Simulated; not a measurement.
## Nudged elastic band run: CH$_{7}$BO

The input (input.yaml):

```yaml
crystal:
  periodic: [false, false, false]
  atoms:
    - { symbol: B, position_ang: [-0.192406, 0.040076, 0.17659] }
    - { symbol: H, position_ang: [-0.44011, 0.344224, 1.326339] }
    - { symbol: H, position_ang: [0.920045, 0.326907, -0.205689] }
    - { symbol: C, position_ang: [-1.389144, 0.094635, -0.878569] }
    - { symbol: H, position_ang: [-2.31386, -0.366506, -0.515381] }
    - { symbol: H, position_ang: [-1.623763, 1.146993, -1.073967] }
    - { symbol: H, position_ang: [-1.133826, -0.36159, -1.838497] }
    - { symbol: O, position_ang: [0.085547, -1.787691, 0.406382] }
    - { symbol: H, position_ang: [-0.628392, -2.193535, 0.880741] }
    - { symbol: H, position_ang: [0.875708, -1.931012, 0.910549] }
basis:
  gaussian: { orbitals: def2-SVP }
hamiltonian:
  xc: hf
neb:
  order_check: false
  images: 7
  f_tol: 0.05
  max_iterations: 60
  final_atoms:
    - { symbol: B, position_ang: [-0.08116871, -0.41533198, -0.8501016] }
    - { symbol: H, position_ang: [0.41225924, -0.89585017, 3.5751635] }
    - { symbol: H, position_ang: [0.90590562, 0.1184714, -1.28473799] }
    - { symbol: C, position_ang: [-1.52371452, 0.08130261, -1.27135752] }
    - { symbol: H, position_ang: [-2.34502948, -0.50146645, -0.84514824] }
    - { symbol: H, position_ang: [-1.65338913, 1.12512695, -0.96704172] }
    - { symbol: H, position_ang: [-1.62245286, 0.06900796, -2.36101358] }
    - { symbol: O, position_ang: [0.13289573, -1.43569662, 0.00364395] }
    - { symbol: H, position_ang: [-0.64997887, -1.84710805, 0.33527869] }
    - { symbol: H, position_ang: [0.58447199, -0.98595465, 2.85381252] }
  initial_path:
    images:
      - { positions_ang: [[-0.192406, 0.040076, 0.17659], [-0.44011, 0.344224, 1.326339], [0.920045, 0.326907, -0.205689], [-1.389144, 0.094635, -0.878569], [-2.31386, -0.366506, -0.515381], [-1.623763, 1.146993, -1.073967], [-1.133826, -0.36159, -1.838497], [0.085547, -1.787691, 0.406382], [-0.628392, -2.193535, 0.880741], [0.875708, -1.931012, 0.910549]] }
      - { positions_ang: [[-0.13341789, 0.01649681, 0.12256434], [-0.31392959, 0.27344645, 1.36875836], [0.95528514, 0.19543264, -0.314099], [-1.37845933, 0.0761105, -0.86602461], [-2.23303485, -0.48270458, -0.51795928], [-1.68249718, 1.10404497, -0.95217329], [-1.13928916, -0.27877375, -1.85903814], [0.05558633, -1.74820506, 0.45995725], [-0.63204753, -2.19589034, 0.67408103], [0.66160307, -1.64745663, 1.07243134]] }
      - { positions_ang: [[-0.07442979, -0.00708239, 0.06853867], [-0.18774919, 0.20266889, 1.41117772], [0.99052529, 0.06395828, -0.422509], [-1.36777467, 0.05758599, -0.85348022], [-2.15220971, -0.59890316, -0.52053756], [-1.74123135, 1.06109693, -0.83037958], [-1.14475232, -0.1959575, -1.87957928], [0.02562566, -1.70871912, 0.5135325], [-0.63570306, -2.19824568, 0.46742106], [0.44749814, -1.36390125, 1.23431369]] }
      - { positions_ang: [[-0.01544168, -0.03066158, 0.01451301], [-0.06156878, 0.13189134, 1.45359708], [1.02576543, -0.06751608, -0.530919], [-1.35709, 0.03906149, -0.84093584], [-2.07138456, -0.71510174, -0.52311584], [-1.79996553, 1.0181489, -0.70858586], [-1.15021547, -0.11314125, -1.90012042], [-0.00433501, -1.66923318, 0.56710774], [-0.63935859, -2.20060103, 0.26076109], [0.23339321, -1.08034588, 1.39619603]] }
      - { positions_ang: [[0.04354642, -0.05424077, -0.03951265], [0.06461162, 0.06111379, 1.49601644], [1.06100558, -0.19899045, -0.63932899], [-1.34640533, 0.02053698, -0.82839145], [-1.99055942, -0.83130031, -0.52569412], [-1.85869971, 0.97520087, -0.58679215], [-1.15567863, -0.03032499, -1.92066157], [-0.03429568, -1.62974724, 0.62068299], [-0.64301412, -2.20295637, 0.05410112], [0.01928828, -0.7967905, 1.55807838]] }
      - { positions_ang: [[0.01236764, -0.14451357, -0.24215989], [0.15152353, -0.1781272, 2.01580321], [1.02223059, -0.11962499, -0.80068124], [-1.39073263, 0.03572839, -0.93913297], [-2.07917693, -0.74884185, -0.60555765], [-1.80737206, 1.01268239, -0.68185454], [-1.27237219, -0.00549175, -2.03074957], [0.00750217, -1.58123459, 0.46642323], [-0.64475531, -2.11399429, 0.12439551], [0.16058421, -0.84408154, 1.88201191]] }
      - { positions_ang: [[-0.01881114, -0.23478638, -0.44480712], [0.23843543, -0.41736819, 2.53558997], [0.9834556, -0.04025953, -0.96203349], [-1.43505993, 0.05091979, -1.04987449], [-2.16779445, -0.66638338, -0.68542118], [-1.75604442, 1.05016391, -0.77691694], [-1.38906575, 0.01934148, -2.14083757], [0.04930002, -1.53272193, 0.31216347], [-0.6464965, -2.02503221, 0.19468991], [0.30188013, -0.89137257, 2.20594545]] }
      - { positions_ang: [[-0.04998993, -0.32505918, -0.64745436], [0.32534734, -0.65660918, 3.05537674], [0.94468061, 0.03910593, -1.12338574], [-1.47938723, 0.0661112, -1.160616], [-2.25641196, -0.58392492, -0.76528471], [-1.70471678, 1.08764543, -0.87197933], [-1.5057593, 0.04417472, -2.25092557], [0.09109787, -1.48420928, 0.15790371], [-0.64823769, -1.93607013, 0.2649843], [0.44317606, -0.93866361, 2.52987898]] }
      - { positions_ang: [[-0.08116871, -0.41533198, -0.8501016], [0.41225924, -0.89585017, 3.5751635], [0.90590562, 0.1184714, -1.28473799], [-1.52371452, 0.08130261, -1.27135752], [-2.34502948, -0.50146645, -0.84514824], [-1.65338913, 1.12512695, -0.96704172], [-1.62245286, 0.06900796, -2.36101358], [0.13289573, -1.43569662, 0.00364395], [-0.64997887, -1.84710805, 0.33527869], [0.58447199, -0.98595465, 2.85381252]] }
```

Launched with:

```bash
$ dft run input.yaml --threads 1 --pin off --max-ram 2048MiB --backend cpu --events-out ev --progress --plain --runs-dir out
```

Output, in part (warnings, iteration lines, the closing report on the highest movable image, with atoms numbered from 0):

```
NEB end point (image 0): max|allowed force component| = 1.342e-2 eV/Å (the criterion of neb.relax_end_points is 1.000e-2)
NEB end point (image 8): max|allowed force component| = 8.994e-3 eV/Å (the criterion of neb.relax_end_points is 1.000e-2)
NEB iter   1: max|band force component| = 9.577e0 eV/Å  barrier→ = 3.5318 eV  barrier← = 4.5227 eV  Δτ_max = 0.2000 Å  (231 SCF iters)
NEB iter   2: max|band force component| = 5.070e0 eV/Å  barrier→ = 2.1561 eV  barrier← = 3.1470 eV  Δτ_max = 0.1984 Å  (194 SCF iters)
NEB iter   3: max|band force component| = 2.958e0 eV/Å  barrier→ = 1.3068 eV  barrier← = 2.2978 eV  Δτ_max = 0.2000 Å  (186 SCF iters)
NEB iter   4: max|band force component| = 4.993e0 eV/Å  barrier→ = 1.8201 eV  barrier← = 2.8110 eV  Δτ_max = 0.1041 Å  (175 SCF iters)
NEB iter   5: max|band force component| = 2.959e0 eV/Å  barrier→ = 1.9238 eV  barrier← = 2.9147 eV  Δτ_max = 0.1005 Å  (165 SCF iters)
NEB iter   6: max|band force component| = 1.464e0 eV/Å  barrier→ = 1.6901 eV  barrier← = 2.6811 eV  Δτ_max = 0.1980 Å  (166 SCF iters)
NEB iter   7: max|band force component| = 2.278e0 eV/Å  barrier→ = 1.6858 eV  barrier← = 2.6768 eV  Δτ_max = 0.0934 Å  (172 SCF iters)
NEB iter   8: max|band force component| = 2.077e0 eV/Å  barrier→ = 1.2339 eV  barrier← = 2.2248 eV  Δτ_max = 0.0931 Å  (162 SCF iters)
NEB iter   9: max|band force component| = 9.501e-1 eV/Å  barrier→ = 0.9415 eV  barrier← = 1.9324 eV  Δτ_max = 0.1334 Å  (161 SCF iters)
NEB iter  10: max|band force component| = 1.584e0 eV/Å  barrier→ = 0.5541 eV  barrier← = 1.5451 eV  Δτ_max = 0.0670 Å  (160 SCF iters)
NEB iter  11: max|band force component| = 1.064e0 eV/Å  barrier→ = 0.4723 eV  barrier← = 1.4632 eV  Δτ_max = 0.0672 Å  (162 SCF iters)
NEB iter  12: max|band force component| = 6.203e-1 eV/Å  barrier→ = 0.4584 eV  barrier← = 1.4494 eV  Δτ_max = 0.0518 Å  (155 SCF iters)
NEB iter  13: max|band force component| = 1.411e0 eV/Å  barrier→ = 0.4549 eV  barrier← = 1.4458 eV  CI = image 2  Δτ_max = 0.0673 Å  (153 SCF iters)
NEB iter  14: max|band force component| = 1.990e0 eV/Å  barrier→ = 0.5974 eV  barrier← = 1.5884 eV  CI = image 2  Δτ_max = 0.1358 Å  (153 SCF iters)
NEB iter  15: max|band force component| = 2.431e0 eV/Å  barrier→ = 0.9676 eV  barrier← = 1.9585 eV  CI = image 2  Δτ_max = 0.2000 Å  (167 SCF iters)
NEB iter  16: max|band force component| = 1.491e0 eV/Å  barrier→ = 1.4042 eV  barrier← = 2.3952 eV  CI = image 2  Δτ_max = 0.1552 Å  (161 SCF iters)
NEB iter  17: max|band force component| = 1.570e0 eV/Å  barrier→ = 1.6023 eV  barrier← = 2.5932 eV  CI = image 2  Δτ_max = 0.0757 Å  (158 SCF iters)
NEB iter  18: max|band force component| = 7.737e-1 eV/Å  barrier→ = 1.5267 eV  barrier← = 2.5176 eV  CI = image 2  Δτ_max = 0.1518 Å  (150 SCF iters)
NEB iter  19: max|band force component| = 1.052e0 eV/Å  barrier→ = 1.5051 eV  barrier← = 2.4960 eV  CI = image 2  Δτ_max = 0.0763 Å  (155 SCF iters)
NEB iter  20: max|band force component| = 1.601e-1 eV/Å  barrier→ = 1.4997 eV  barrier← = 2.4907 eV  CI = image 2  Δτ_max = 0.0399 Å  (154 SCF iters)
NEB iter  21: max|band force component| = 1.239e-1 eV/Å  barrier→ = 1.4981 eV  barrier← = 2.4891 eV  CI = image 2  Δτ_max = 0.0246 Å  (159 SCF iters)
NEB iter  22: max|band force component| = 6.584e-2 eV/Å  barrier→ = 1.4973 eV  barrier← = 2.4882 eV  CI = image 2  Δτ_max = 0.0219 Å  (152 SCF iters)
NEB iter  23: max|band force component| = 2.285e-2 eV/Å  barrier→ = 1.4973 eV  barrier← = 2.4882 eV  CI = image 2  Δτ_max = 0.0000 Å  (341 SCF iters)
Total energy: -3845.34989439 eV, -141.3140021472 hartree
Atom 0 at    -0.004769    -0.263853     0.011931 Å, force     0.012525     0.011406    -0.008281 eV/Å
Atom 1 at    -0.162580     0.070574     1.341132 Å, force     0.001698     0.008636     0.003027 eV/Å
Atom 2 at     1.019424     0.260765    -0.326506 Å, force     0.000442     0.000882    -0.007023 eV/Å
Atom 3 at    -1.361673     0.007158    -0.775225 Å, force    -0.006050     0.005111     0.005426 eV/Å
Atom 4 at    -2.235454    -0.470990    -0.321258 Å, force    -0.002366    -0.001970    -0.000897 eV/Å
Atom 5 at    -1.570592     1.077602    -0.841281 Å, force     0.000917    -0.003022     0.002498 eV/Å
Atom 6 at    -1.273475    -0.365057    -1.801049 Å, force     0.000869    -0.001721    -0.009611 eV/Å
Atom 7 at     0.247316    -1.767145     0.399705 Å, force    -0.025523     0.010808     0.019793 eV/Å
Atom 8 at    -0.511072    -2.308965     0.231911 Å, force     0.017216     0.004472     0.001188 eV/Å
Atom 9 at     0.012675    -0.927588     1.269138 Å, force     0.000273    -0.034603    -0.006119 eV/Å
Dipole moment:    -0.343415    -0.230589     0.147903 e Å
```

The run converged. Neighbouring images differ by up to 1.8 eV, so the band resolves the path poorly. A vibrational analysis at the climbing image gives one clearly imaginary mode, 1873i cm⁻¹: a first-order saddle point. The orbitals stay closed-shell, which can raise the energy where a bond breaks towards radicals; this wasn't checked here.

Final band (atoms are numbered from 1 in the order of the input):

```csv
image,path coordinate (Å),energy (kJ/mol),B1–H2 (Å),O8–H10 (Å),B1–O8 (Å)
0,0.00,0.0,1.21,0.95,1.86
1,1.10,3.5,1.22,0.95,1.86
2,2.19,144.5,1.38,1.23,1.57
3,2.97,-33.5,2.02,1.99,1.37
4,3.74,-84.6,2.68,2.57,1.35
5,4.52,-93.1,3.30,2.99,1.35
6,5.29,-94.7,3.87,3.02,1.35
7,6.06,-95.3,4.20,2.95,1.35
8,6.84,-95.6,4.48,2.92,1.35
```

Run time: 2.6 min on 1 thread of Arm Neoverse V1, on a shared host, peak memory 0.13 GiB.
